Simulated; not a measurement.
GeSe (Pnma, No. 62), treated with r²SCAN+rVV10 (PAW).

Numerical settings: plane-wave cutoff 560 eV, 4×10×8 k mesh (along the axes of the cell as run), Fermi–Dirac smearing 0.01 eV, scalar-relativistic PAW data made under PBE.

Cell (relaxed at this level):

```cif
data_Ge4Se4
_chemical_formula_sum 'Ge4 Se4'
_space_group_name_H-M_alt 'Pnma'
_space_group_IT_number 62
_space_group_name_Hall '-P 2ac 2n'
_cell_length_a 10.95781
_cell_length_b 3.79626
_cell_length_c 4.54713
_cell_angle_alpha 90.000
_cell_angle_beta 90.000
_cell_angle_gamma 90.000
loop_
_atom_site_label
_atom_site_type_symbol
_atom_site_symmetry_multiplicity
_atom_site_Wyckoff_symbol
_atom_site_fract_x
_atom_site_fract_y
_atom_site_fract_z
_atom_site_occupancy
Ge1 Ge 4 c 0.12432 0.25000 0.11624 1
Se1 Se 4 c 0.14828 0.75000 0.48923 1
```

Give the computed band gap.


- band gap = 1.03 eV (direct)

Spin–orbit coupling is not included.

Static lattice: no zero-point or thermal effects.

Cost on a shared machine: around 7 core-minutes (rough).
